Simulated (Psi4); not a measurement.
**B3LYP/cc-pVDZ run of C3H7N (azetidine)**

What is the energy change on altering one bond length of C3H7N (azetidine) at B3LYP/cc-pVDZ? 

The calculation is run with Psi4 1.11.

2 further runs of the same task are left out: 2 set aside as unsound or not needed. Runs told in other sessions of the task aren't counted.

### 1 The structure to begin with

C3H7N: 11 atoms, total charge 0, spin state singlet. As SMILES, `C1CNC1`. The shape is that of a PBE0-D4/def2-TZVP optimisation.

Bond lengths: C1–C2 1.537 Å, C2–N3 1.472 Å, C1–C4 1.537 Å, N3–C4 1.472 Å, C1–H5 1.090 Å, C1–H6 1.089 Å, C2–H7 1.099 Å, C2–H8 1.093 Å, N3–H9 1.012 Å, C4–H10 1.099 Å, C4–H11 1.093 Å. Some angles: C1–C2–N3 88.6°, C2–C1–C4 85.6°, C2–N3–C4 90.4°, C1–C4–N3 88.6°, C1–C2–H7 111.6°, C1–C2–H8 118.0°, N3–C2–H7 114.1°, N3–C2–H8 114.8°, C2–C1–H5 112.1°, C2–C1–H6 117.8°.

### 2 The energy at B3LYP/cc-pVDZ

calc.in

```
memory 2200 MB

molecule {
  C     -0.695400     0.475810    -0.497970
  C     -0.594330    -0.329730     0.806540
  N      0.647910    -0.931170     0.296130
  C      0.802540     0.175340    -0.661540
  H     -1.300640    -0.032390    -1.248690
  H     -0.999030     1.519150    -0.427920
  H     -0.450250     0.325550     1.676690
  H     -1.391130    -1.043390     1.031510
  H      1.395250    -1.041810     0.969150
  H      1.423960     1.003210    -0.293070
  H      1.161100    -0.120580    -1.650830
  symmetry c1
}

set {
  basis cc-pVDZ
  puream true
  e_convergence 1e-09
  d_convergence 1e-08
  scf_type pk
  dft_radial_points 99
  dft_spherical_points 590
}

energy_value, wavefunction = energy('b3lyp', return_wfn=True)
oeprop(wavefunction, 'LOWDIN_CHARGES', 'WIBERG_LOWDIN_INDICES', 'MAYER_INDICES')
```

The run is started by

```sh
$ psi4 calc.in calc.out -n 1
```

calc.out:

```text
[...]
  Running in c1 symmetry.
[...]
  Nuclear repulsion =  129.351746507173658
[...]
  Multiplicity = 1
[...]
  Nalpha       = 16
  Nbeta        = 16
[...]
    Number of basis functions: 91
[...]
   @RKS iter   1:  -172.89645233917491    4.17185e-02   8.80282e-03 DIIS/ADIIS
[...]
   @RKS iter  11:  -173.24369311012745   -2.01794e-12   1.45759e-09 DIIS
[...]
    Orbital Energies [Eh]
    ---------------------
    Doubly Occupied:
       1A    -14.302531     2A    -10.203400     3A    -10.203398
       4A    -10.180806     5A     -0.926715     6A     -0.715470
       7A     -0.668837     8A     -0.554250     9A     -0.512727
      10A     -0.477727    11A     -0.399611    12A     -0.382494
      13A     -0.361814    14A     -0.331123    15A     -0.318242
      16A     -0.219708
[...]
  @RKS Final Energy:  -173.24369311012745
   => Energetics <=
    Nuclear Repulsion Energy =            129.3517465071736581
    One-Electron Energy =                -488.6349908965628970
    Two-Electron Energy =                 206.9643673130686068
    DFT Exchange-Correlation Energy =     -20.9248160338068452
    Empirical Dispersion Energy =           0.0000000000000000
    VV10 Nonlocal Energy =                  0.0000000000000000
    Total Energy =                       -173.2436931101274524
[...]
 Multipole Moments:
 ------------------------------------------------------------------------------------
     Multipole            Electronic (a.u.)      Nuclear  (a.u.)        Total (a.u.)
 ------------------------------------------------------------------------------------
 L = 1.  Multiply by 2.5417464519 to convert [e a0] to [Debye]
 Dipole X            :          0.5865667           -0.5048609            0.0817058
 Dipole Y            :         -1.1951633            1.5592607            0.3640974
 Dipole Z            :          0.1469462            0.0560613            0.2030074
 Magnitude           :                                                    0.4247997
[...]
```

It took 35 s on 1 thread of Intel Xeon Platinum 8259CL at 2.50GHz (Skylake/Cascade Lake), shared host; peak memory 1.2 GiB.

### 3 The distorted shape at the same level

c3h7n.py

```python
import psi4

psi4.set_memory('2200 MB')
psi4.set_num_threads(1)
psi4.set_output_file('run.log', False)

geom = psi4.geometry("""
0 1
C     -0.575906     0.582836    -0.531708
C     -0.474836    -0.222704     0.772802
N      0.767404    -0.824144     0.262392
C      0.922034     0.282366    -0.695278
H     -1.181146     0.074636    -1.282428
H     -0.879536     1.626176    -0.461658
H     -0.330756     0.432576     1.642952
H     -1.391130    -1.043390     1.031510
H      1.514744    -0.934784     0.935412
H      1.543454     1.110236    -0.326808
H      1.280594    -0.013554    -1.684568
symmetry c1
""")

psi4.set_options({
    'basis': 'cc-pVDZ',
    'puream': True,
    'e_convergence': 1e-09,
    'd_convergence': 1e-08,
    'scf_type': 'pk',
    'dft_radial_points': 99,
    'dft_spherical_points': 590,
})

result, w = psi4.energy('b3lyp', return_wfn=True)
psi4.oeprop(w, 'DIPOLE', 'QUADRUPOLE', 'LOWDIN_CHARGES')
print('E =', round(result, 9))
```

The run is started by

```sh
$ python c3h7n.py
```

run.log:

```text
[...]
  Running in c1 symmetry.
[...]
  Nuclear repulsion =  128.694824966498686
[...]
  Multiplicity = 1
[...]
  Nalpha       = 16
  Nbeta        = 16
[...]
    Number of basis functions: 91
[...]
   @RKS iter   1:  -172.88116253919770    7.21255e-03   8.85049e-03 DIIS/ADIIS
[...]
   @RKS iter  12:  -173.23359573455610   -9.94760e-13   1.34667e-09 DIIS
[...]
    Orbital Energies [Eh]
    ---------------------
    Doubly Occupied:
       1A    -14.306057     2A    -10.218548     3A    -10.205806
       4A    -10.182992     5A     -0.929061     6A     -0.717410
       7A     -0.663228     8A     -0.551904     9A     -0.514060
      10A     -0.468946    11A     -0.401288    12A     -0.378747
      13A     -0.362052    14A     -0.333053    15A     -0.314317
      16A     -0.221221
[...]
  @RKS Final Energy:  -173.23359573455610
   => Energetics <=
    Nuclear Repulsion Energy =            128.6948249664986861
    One-Electron Energy =                -487.3106590831584413
    Two-Electron Energy =                 206.2647220836529982
    DFT Exchange-Correlation Energy =     -20.8824837015493507
    Empirical Dispersion Energy =           0.0000000000000000
    VV10 Nonlocal Energy =                  0.0000000000000000
    Total Energy =                       -173.2335957345561042
[...]
 Multipole Moments:
 ------------------------------------------------------------------------------------
     Multipole            Electronic (a.u.)      Nuclear  (a.u.)        Total (a.u.)
 ------------------------------------------------------------------------------------
 L = 1.  Multiply by 2.5417464519 to convert [e a0] to [Debye]
 Dipole X            :          0.7553092           -0.6030384            0.1522708
 Dipole Y            :         -1.0593390            1.4713271            0.4119881
 Dipole Z            :          0.0811475            0.0837807            0.1649282
 Magnitude           :                                                    0.4691715
 L = 2.  Multiply by 1.3450342976 to convert [e a0^2] to [Debye ang]
 Quadrupole XX       :        -98.0004285           79.5222622          -18.4781663
 Quadrupole XY       :         14.5721926          -14.5533112            0.0188814
[...]
```

The script printed:

```text
E = -173.233595735
```

Wall time 38 s (1 thread of Intel Xeon Platinum 8259CL at 2.50GHz (Skylake/Cascade Lake), shared host); peak memory 1.2 GiB.

### 4 Outcome

At B3LYP/cc-pVDZ:

```
                                                         quantity          value
                                        first shape: total energy  -173.24369 Eh
                                       first shape: dipole moment         1.08 D
                                         first shape: HOMO energy       -5.98 eV
                                         first shape: LUMO energy        1.54 eV
                                       first shape: HOMO–LUMO gap        7.52 eV
                                    distorted shape: total energy  -173.23360 Eh
                                   distorted shape: dipole moment         1.19 D
                                     distorted shape: HOMO energy       -6.02 eV
                                     distorted shape: LUMO energy        1.46 eV
                                   distorted shape: HOMO–LUMO gap        7.48 eV
energy change with the C2–H8 bond stretched from 1.093 to 1.257 Å       0.275 eV
```

In words: With the C2–H8 bond stretched from 1.093 to 1.257 Å the energy rises by 0.27 eV (26.5 kJ/mol). The first shape isn't relaxed at this level, so the change isn't measured from a minimum.
